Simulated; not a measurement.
Problem. Predict a relaxed structure of the cluster C₄H₅⁺, charge 1, singlet, at PBE-D4/def2-SVP.

Solution. 
Cartesian coordinates in Å:
```
C -0.3915 1.3421 -0.4855
C 0.0283 0.0858 -0.0687
C -0.2168 -1.1525 0.6576
C 0.8491 0.8932 -0.8439
H 0.5626 -1.9130 0.4718
H -1.1562 2.1333 -0.5179
H 1.7995 1.0643 -1.3722
H -0.2469 -0.9121 1.7454
H -1.2282 -1.5411 0.4134
```
 This is one stationary point.

The structure comes from a short search, and lower isomers may exist.

The PBE-D4/def2-SVP relaxation behind this (9 atoms in its input) took 1.8 s of wall time on 4 threads of Arm Neoverse V2. The host was shared, so the time is rough. The program was a development build.
